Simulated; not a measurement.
Results of LDA (PAW) for cubic perovskite KNbO3 (cubic high-temperature phase).

Settings: plane-wave cutoff 520 eV, 6×6×6 k mesh, perturbation theory, no spin polarisation, scalar-relativistic PAW data made under PBE.

Computed at the level's own relaxed cell.

Harmonic phonon frequencies (cm⁻¹; i marks an imaginary mode; at Γ without the LO shift):

| q point | frequencies |
|---|---|
| Γ | 166i 166i 166i 0 0 0 183 183 183 229 229 229 510 510 510 |
| X | 101i 101i 141 141 160 160 186 254 257 318 318 450 479 479 830 |
| M | 58i 138 157 157 160 255 255 317 317 397 397 429 432 524 877 |
| R | 127 127 127 176 176 176 359 359 359 412 412 412 472 472 910 |

Imaginary modes appear, so the structure is dynamically unstable at this level.

Note: the run warned that the k mesh is coarse for the response to a field; the relaxation could not lower the start's symmetry, so the cell can be a saddle point above a distorted one; the run finds an imaginary mode (166i cm⁻¹), so the cell is a saddle point at this level.
